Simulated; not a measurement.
Born–Oppenheimer molecular dynamics of CH5B (7 atoms, charge 0, multiplicity 1). It starts from a relaxed structure.

Method: RKS PBE0/def2-TZVP.

```json
{
 "ensemble": "NVT, Nosé–Hoover chain",
 "time step": "0.5 fs",
 "steps asked": "100",
 "set temperature": "3000 K",
 "thermostat": "time constant 20 fs, chain length 1",
 "seed": "90754"
}
```

First frame:

```xyz
7
Properties=species:S:1:pos:R:3
B 0.000 -0.015 0.024
C -0.010 -0.067 1.571
H -0.957 -0.375 2.020
H 0.821 -0.611 2.024
H 0.129 0.990 1.863
H 1.027 -0.099 -0.588
H -1.010 0.177 -0.593
```

What does the run give?

All steps were run.

* steps done: 100
* time covered: 50 fs
* mean temperature over the second half: 3304 K
* spread of the potential energy over the second half: 101.8 meV per atom
* mean potential energy of the second half above the start: 280.0 meV per atom

The conserved energy stayed within 4.2 meV per atom of its start (net change 3.6 meV per atom), so the integration is sound. The mean temperature of the second half is 10 % above the set value. A run of 0.05 ps of so small a system gives no equilibrium averages. The orbitals stay closed-shell, which can raise the energy where a bond breaks towards radicals; this wasn't checked here.

What happens to the structure?

Parted: B1–H7 1.20 → 1.59 Å. It ends as CH4B + H. Pairs count as bonded within 1.25 times the sum of covalent radii (0.12 Å more for H–H). The details hang on the random start.

How do temperature and energy run in time?


```tsv
time (fs)	T (K)	potential energy less start (eV)	conserved less start (meV/atom)
0	3000	0.000	0.00
4	1205	1.177	1.26
8	739	1.521	1.87
12	2478	0.491	0.94
16	1320	1.430	2.40
20	1615	1.403	1.68
24	2073	1.307	1.78
28	3181	1.011	0.82
32	3650	1.085	0.25
36	2652	2.150	2.31
40	4033	1.753	2.49
44	3498	2.609	3.44
48	3564	2.975	2.65
```

Run time: 78 s on 2 threads of Arm Neoverse V1 (shared host), peak memory 0.12 GiB.
